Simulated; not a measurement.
P₂, closed-shell singlet (the spin of the measured ground state), most abundant isotopes (30.9738 and 30.9738 u). Constants from fifth-degree fits in 1/R to seven points on the lowest solution found; no spin–orbit coupling, no relativity up to Kr; ω_e x_e and α_e move by some per cent with the fit.

Frozen-core correlation. CBS(a, b) extrapolates the correlation energy as X⁻³ and adds the Hartree–Fock energy of set b.

Run with an electronic-structure code (Gaussian orbitals).

At CCSD(T)/CBS(aug-cc-pV(T+d)Z, aug-cc-pV(Q+d)Z): B₀ = 0.30153 cm⁻¹, fundamental 784 cm⁻¹.

Q: Taking the state as ¹Σ, work out the ideal-gas entropy and heat capacity at 298.15 K and 1 bar (rigid rotor, harmonic oscillator at the fundamental, no nuclear spin).

A: 
Translation: S = R(1.5 ln M + 2.5 ln T − 1.1517) with M = 61.948 u gives 160.32 J/(mol K). Rotation: q = kT/(σhcB₀) = 343.6 with σ = 2 and hc/k = 1.43878 cm K, S = R(ln q + 1) = 56.87. Vibration: u = hcν/kT = 3.782, S = R(u/(eᵘ − 1) − ln(1 − e⁻ᵘ)) = 0.92. Sum S° = 218.1 J/(mol K). C_p = 7R/2 + R u² eᵘ/(eᵘ − 1)² = 31.94 J/(mol K).

Doubts at one or more of the structures used: a restricted determinant that unrestricted orbitals would lower (CCSD(T)/CBS(aug-cc-pV(T+d)Z, aug-cc-pV(Q+d)Z)).

The program is an electronic-structure code.
